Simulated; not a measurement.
Geometry (Å), basis def2-TZVP:
```xyz
5

C     -0.02446    -0.00844    -0.01194
H     -0.67509    -0.28746    -0.78660
H      0.11513     1.04313    -0.01201
H     -0.32830    -0.31428     1.00059
H      0.97760    -0.48824    -0.23514
```

Output of a run of the program:

```
WARN dft: RAYON_NUM_THREADS=1 ignored (pool sized by the plan → 1); use --threads N
Functional definition: B3LYP
integrals: 0.01 GiB planned
356 factors; their error is unknown
mean field: 0.11 GiB planned
mean field evaluation 1: about -1089.9392 eV, gradient 2.4e1 eV
mean field evaluation 2: about -1090.1279 eV, gradient 2.3e1 eV
mean field evaluation 4: about -1092.7847 eV, gradient 8.2e-1 eV
mean field evaluation 8: about -1092.8001 eV, gradient 1.6e-1 eV
mean field evaluation 16: about -1092.7957 eV, gradient 2.0e-3 eV
mean field evaluation 32: about -1092.5760 eV, gradient 1.3e0 eV
mean field -1092.79565628 eV, -40.1594996448 hartree, gradient 2.1e-5 eV, S^2 2.002590; 4 other end points of the search recorded, 0 dependent functions left out
the calculation of the forces begins
reference -1092.79588983 eV, -40.1595082276 hartree; 6, 4 occupied and 49, 51 virtual orbitals, 356 factors
relax step   1: F+E_penalty+E_count = -1092.84774479 eV  Δ(F+E_penalty+E_count) = +0.000e0 eV  max|allowed force component| = 7.937e0 eV/Å  Δτ_max = 0.0000 Å  (72 SCF iters, accepted)
these checks for a lower state are left out or cut short: starts, cluster_reference, orbital_swaps, neighbouring_geometries, increment
integrals: 0.01 GiB planned
356 factors; their error is unknown
mean field: 0.11 GiB planned
mean field -1094.51627529 eV, -40.2227312271 hartree, gradient 1.3e-5 eV, S^2 2.003814; 0 other end points of the search recorded, 0 dependent functions left out
the calculation of the forces begins
reference -1094.51647272 eV, -40.2227384825 hartree; 6, 4 occupied and 49, 51 virtual orbitals, 356 factors
relax step   2: F+E_penalty+E_count = -1094.56915228 eV  Δ(F+E_penalty+E_count) = -1.721e0 eV  max|allowed force component| = 7.405e0 eV/Å  Δτ_max = 0.1251 Å  (31 SCF iters, accepted)
these checks for a lower state are left out or cut short: starts, cluster_reference, orbital_swaps, neighbouring_geometries, increment
integrals: 0.01 GiB planned
356 factors; their error is unknown
mean field: 0.11 GiB planned
mean field -1096.54147838 eV, -40.2971560681 hartree, gradient 7.7e-6 eV, S^2 2.004585; 0 other end points of the search recorded, 0 dependent functions left out
the calculation of the forces begins
reference -1096.54168429 eV, -40.2971636351 hartree; 6, 4 occupied and 49, 51 virtual orbitals, 356 factors
relax step   3: F+E_penalty+E_count = -1096.60862146 eV  Δ(F+E_penalty+E_count) = -2.039e0 eV  max|allowed force component| = 3.684e0 eV/Å  Δτ_max = 0.1949 Å  (31 SCF iters, accepted)
these checks for a lower state are left out or cut short: starts, cluster_reference, orbital_swaps, neighbouring_geometries, increment
integrals: 0.01 GiB planned
356 factors; their error is unknown
mean field: 0.11 GiB planned
mean field -1097.46090447 eV, -40.3309443537 hartree, gradient 1.4e-5 eV, S^2 2.004067; 0 other end points of the search recorded, 0 dependent functions left out
the calculation of the forces begins
reference -1097.46109738 eV, -40.3309514429 hartree; 6, 4 occupied and 49, 51 virtual orbitals, 356 factors
relax step   4: F+E_penalty+E_count = -1097.52754859 eV  Δ(F+E_penalty+E_count) = -9.189e-1 eV  max|allowed force component| = 1.453e0 eV/Å  Δτ_max = 0.1999 Å  (26 SCF iters, accepted)
these checks for a lower state are left out or cut short: starts, cluster_reference, orbital_swaps, neighbouring_geometries, increment
integrals: 0.01 GiB planned
356 factors; their error is unknown
mean field: 0.11 GiB planned
mean field evaluation 64: about -1097.8468 eV, gradient 1.7e-1 eV
mean field -1097.84696474 eV, -40.3451318066 hartree, gradient 1.4e-5 eV, S^2 2.003416; 0 other end points of the search recorded, 0 dependent functions left out
the calculation of the forces begins
reference -1097.84715672 eV, -40.3451388619 hartree; 6, 4 occupied and 49, 51 virtual orbitals, 356 factors
relax step   5: F+E_penalty+E_count = -1097.91214824 eV  Δ(F+E_penalty+E_count) = -3.846e-1 eV  max|allowed force component| = 7.614e-1 eV/Å  Δτ_max = 0.1975 Å  (25 SCF iters, accepted)
these checks for a lower state are left out or cut short: starts, cluster_reference, orbital_swaps, neighbouring_geometries, increment
integrals: 0.01 GiB planned
[...]
relax step  26: F+E_penalty+E_count = -1098.31380175 eV  Δ(F+E_penalty+E_count) = -1.417e-5 eV  max|allowed force component| = 2.516e-2 eV/Å  Δτ_max = 0.0044 Å  (19 SCF iters, accepted)
these checks for a lower state are left out or cut short: starts, cluster_reference, orbital_swaps, neighbouring_geometries, increment
integrals: 0.01 GiB planned
356 factors; their error is unknown
mean field: 0.11 GiB planned
mean field -1098.27524949 eV, -40.3608709809 hartree, gradient 2.0e-5 eV, S^2 2.003622; 0 other end points of the search recorded, 0 dependent functions left out
the calculation of the forces begins
reference -1098.27549027 eV, -40.3608798296 hartree; 6, 4 occupied and 49, 51 virtual orbitals, 356 factors
relax step  27: F+E_penalty+E_count = -1098.31381378 eV  Δ(F+E_penalty+E_count) = -1.203e-5 eV  max|allowed force component| = 2.241e-2 eV/Å  Δτ_max = 0.0203 Å  (21 SCF iters, accepted)
these checks for a lower state are left out or cut short: starts, cluster_reference, orbital_swaps, neighbouring_geometries, increment
integrals: 0.01 GiB planned
356 factors; their error is unknown
mean field: 0.11 GiB planned
mean field evaluation 224: about -1098.2754 eV, gradient 7.7e-5 eV
mean field -1098.27542995 eV, -40.3608776128 hartree, gradient 4.3e-6 eV, S^2 2.003624; 0 other end points of the search recorded, 0 dependent functions left out
the calculation of the forces begins
reference -1098.27567223 eV, -40.3608865164 hartree; 6, 4 occupied and 49, 51 virtual orbitals, 356 factors
relax step  28: F+E_penalty+E_count = -1098.31384877 eV  Δ(F+E_penalty+E_count) = -3.500e-5 eV  max|allowed force component| = 1.590e-2 eV/Å  Δτ_max = 0.1416 Å  (27 SCF iters, accepted)
these checks for a lower state are left out or cut short: starts, cluster_reference, orbital_swaps, neighbouring_geometries, increment
integrals: 0.01 GiB planned
356 factors; their error is unknown
mean field: 0.11 GiB planned
mean field -1098.27542064 eV, -40.3608772708 hartree, gradient 1.3e-5 eV, S^2 2.003621; 0 other end points of the search recorded, 0 dependent functions left out
the calculation of the forces begins
reference -1098.27566271 eV, -40.3608861664 hartree; 6, 4 occupied and 49, 51 virtual orbitals, 356 factors
relax step  29: F+E_penalty+E_count = -1098.31385284 eV  Δ(F+E_penalty+E_count) = -4.062e-6 eV  max|allowed force component| = 4.625e-3 eV/Å  Δτ_max = 0.0141 Å  (21 SCF iters, accepted)
these checks for a lower state are left out or cut short: starts, cluster_reference, orbital_swaps, neighbouring_geometries, increment
integrals: 0.01 GiB planned
356 factors; their error is unknown
mean field: 0.11 GiB planned
mean field -1098.27542875 eV, -40.3608775686 hartree, gradient 2.0e-5 eV, S^2 2.003621; 0 other end points of the search recorded, 0 dependent functions left out
the calculation of the forces begins
reference -1098.27567092 eV, -40.3608864685 hartree; 6, 4 occupied and 49, 51 virtual orbitals, 356 factors
relax step  30: F+E_penalty+E_count = -1098.31385354 eV  Δ(F+E_penalty+E_count) = -7.011e-7 eV  max|allowed force component| = 1.902e-3 eV/Å  Δτ_max = 0.0079 Å  (19 SCF iters, accepted)
these checks for a lower state are left out or cut short: starts, cluster_reference, orbital_swaps, neighbouring_geometries, increment
integrals: 0.01 GiB planned
356 factors; their error is unknown
mean field: 0.11 GiB planned
mean field -1098.27543403 eV, -40.3608777627 hartree, gradient 1.4e-5 eV, S^2 2.003621; 0 other end points of the search recorded, 0 dependent functions left out
the calculation of the forces begins
reference -1098.27567629 eV, -40.3608866655 hartree; 6, 4 occupied and 49, 51 virtual orbitals, 356 factors
relax step  31: F+E_penalty+E_count = -1098.31385370 eV  Δ(F+E_penalty+E_count) = -1.635e-7 eV  max|allowed force component| = 2.626e-3 eV/Å  Δτ_max = 0.0056 Å  (19 SCF iters, accepted)
these checks for a lower state are left out or cut short: starts, cluster_reference, orbital_swaps, neighbouring_geometries, increment
integrals: 0.01 GiB planned
356 factors; their error is unknown
mean field: 0.11 GiB planned
mean field -1098.27545030 eV, -40.3608783609 hartree, gradient 1.6e-5 eV, S^2 2.003621; 0 other end points of the search recorded, 0 dependent functions left out
the calculation of the forces begins
reference -1098.27569284 eV, -40.3608872737 hartree; 6, 4 occupied and 49, 51 virtual orbitals, 356 factors
relax step  32: F+E_penalty+E_count = -1098.31385414 eV  Δ(F+E_penalty+E_count) = -4.359e-7 eV  max|allowed force component| = 2.731e-3 eV/Å  Δτ_max = 0.0175 Å  (20 SCF iters, accepted)
these checks for a lower state are left out or cut short: starts, cluster_reference, orbital_swaps, neighbouring_geometries, increment
integrals: 0.01 GiB planned
356 factors; their error is unknown
mean field: 0.11 GiB planned
mean field evaluation 256: about -1098.2755 eV, gradient 1.4e-3 eV
mean field -1098.27552939 eV, -40.3608812672 hartree, gradient 4.4e-6 eV, S^2 2.003622; 0 other end points of the search recorded, 0 dependent functions left out
the calculation of the forces begins
reference -1098.27577394 eV, -40.3608902541 hartree; 6, 4 occupied and 49, 51 virtual orbitals, 356 factors
relax step  33: F+E_penalty+E_count = -1098.31385348 eV  Δ(F+E_penalty+E_count) = +6.528e-7 eV  max|allowed force component| = 1.044e-2 eV/Å  Δτ_max = 0.0961 Å  (27 SCF iters, rejected (line search))
these checks for a lower state are left out or cut short: starts, cluster_reference, orbital_swaps, neighbouring_geometries, increment
integrals: 0.01 GiB planned
356 factors; their error is unknown
mean field: 0.11 GiB planned
mean field -1098.27547279 eV, -40.3608791873 hartree, gradient 2.6e-5 eV, S^2 2.003621; 0 other end points of the search recorded, 0 dependent functions left out
the calculation of the forces begins
reference -1098.27571576 eV, -40.3608881161 hartree; 6, 4 occupied and 49, 51 virtual orbitals, 356 factors
relax step  34: F+E_penalty+E_count = -1098.31385506 eV  Δ(F+E_penalty+E_count) = -9.231e-7 eV  max|allowed force component| = 2.517e-3 eV/Å  Δτ_max = 0.0247 Å  (19 SCF iters, accepted)
these checks for a lower state are left out or cut short: starts, cluster_reference, orbital_swaps, neighbouring_geometries, increment
integrals: 0.01 GiB planned
356 factors; their error is unknown
mean field: 0.11 GiB planned
mean field -1098.27550118 eV, -40.3608802304 hartree, gradient 1.4e-5 eV, S^2 2.003621; 0 other end points of the search recorded, 0 dependent functions left out
the calculation of the forces begins
reference -1098.27574481 eV, -40.3608891838 hartree; 6, 4 occupied and 49, 51 virtual orbitals, 356 factors
relax step  35: F+E_penalty+E_count = -1098.31385598 eV  Δ(F+E_penalty+E_count) = -9.192e-7 eV  max|allowed force component| = 2.097e-3 eV/Å  Δτ_max = 0.0328 Å  (20 SCF iters, accepted)
these checks for a lower state are left out or cut short: starts, cluster_reference, orbital_swaps, neighbouring_geometries, increment
integrals: 0.01 GiB planned
356 factors; their error is unknown
mean field: 0.11 GiB planned
mean field -1098.27551311 eV, -40.3608806688 hartree, gradient 1.4e-5 eV, S^2 2.003621; 0 other end points of the search recorded, 0 dependent functions left out
the calculation of the forces begins
reference -1098.27575707 eV, -40.3608896343 hartree; 6, 4 occupied and 49, 51 virtual orbitals, 356 factors
relax step  36: F+E_penalty+E_count = -1098.31385610 eV  Δ(F+E_penalty+E_count) = -1.189e-7 eV  max|allowed force component| = 1.236e-3 eV/Å  Δτ_max = 0.0147 Å  (20 SCF iters, accepted)
these checks for a lower state are left out or cut short: starts, cluster_reference, orbital_swaps, neighbouring_geometries, increment
integrals: 0.01 GiB planned
356 factors; their error is unknown
mean field: 0.11 GiB planned
mean field -1098.27551120 eV, -40.3608805987 hartree, gradient 6.4e-6 eV, S^2 2.003621; 0 other end points of the search recorded, 0 dependent functions left out
the calculation of the forces begins
reference -1098.27575510 eV, -40.3608895620 hartree; 6, 4 occupied and 49, 51 virtual orbitals, 356 factors
relax step  37: F+E_penalty+E_count = -1098.31385616 eV  Δ(F+E_penalty+E_count) = -6.363e-8 eV  max|allowed force component| = 6.249e-4 eV/Å  Δτ_max = 0.0025 Å  (19 SCF iters, accepted)
these checks for a lower state are left out or cut short: starts, cluster_reference, orbital_swaps, neighbouring_geometries, increment
integrals: 0.01 GiB planned
356 factors; their error is unknown
mean field: 0.11 GiB planned
mean field evaluation 288: about -1098.2755 eV, gradient 8.3e-6 eV
mean field -1098.27550860 eV, -40.3608805032 hartree, gradient 8.3e-6 eV, S^2 2.003621; 0 other end points of the search recorded, 0 dependent functions left out
the calculation of the forces begins
reference -1098.27575243 eV, -40.3608894638 hartree; 6, 4 occupied and 49, 51 virtual orbitals, 356 factors
relax step  38: F+E_penalty+E_count = -1098.31385616 eV  Δ(F+E_penalty+E_count) = +5.527e-10 eV  max|allowed force component| = 9.342e-4 eV/Å  Δτ_max = 0.0031 Å  (19 SCF iters, accepted)
integrals: 0.01 GiB planned
356 factors; their error is unknown
mean field: 0.11 GiB planned
mean field -1098.27550860 eV, -40.3608805032 hartree, gradient 8.6e-6 eV, S^2 2.003621; 1 other end points of the search recorded, 0 dependent functions left out
the calculation of the forces begins
reference -1098.27575243 eV, -40.3608894638 hartree; 6, 4 occupied and 49, 51 virtual orbitals, 356 factors
Total energy: -1098.31409999 eV, -40.3622987107 hartree
Atom 0 at    -0.935854     0.591927     0.171425 Å, force    -0.000531     0.000080    -0.000849 eV/Å
Atom 1 at    -1.213351     0.086210    -0.740352 Å, force     0.000083    -0.000121    -0.000315 eV/Å
Atom 2 at    -0.923427     1.670159     0.207939 Å, force    -0.000011     0.000473     0.000208 eV/Å
Atom 3 at    -0.670811     0.019372     1.046623 Å, force     0.000523    -0.000413     0.000934 eV/Å
Atom 4 at     3.808321    -2.422962    -0.730729 Å, force    -0.000063    -0.000020     0.000021 eV/Å
Dipole moment:     0.000042     0.000024    -0.000022 e Å
```

Write an input that produces this run.

Several could match; the one computed here: 
Input:
```yaml
crystal:
  periodic: [false, false, false]
  atoms:
    - {symbol: C, position_ang: [-0.02446202, -0.00844170, -0.01193869]}
    - {symbol: H, position_ang: [-0.67508980, -0.28746040, -0.78659901]}
    - {symbol: H, position_ang: [0.11512902, 1.04313076, -0.01201442]}
    - {symbol: H, position_ang: [-0.32829643, -0.31427893, 1.00059379]}
    - {symbol: H, position_ang: [0.97759765, -0.48824452, -0.23513518]}
basis:
  gaussian:
    orbitals: def2-TZVP
hamiltonian:
  xc: b3lyp
  dispersion: d3bj
magnetization: {spin_polarized: true, initial_magnetization: 2}
relax: {f_tol: 0.002, max_steps: 150}
```
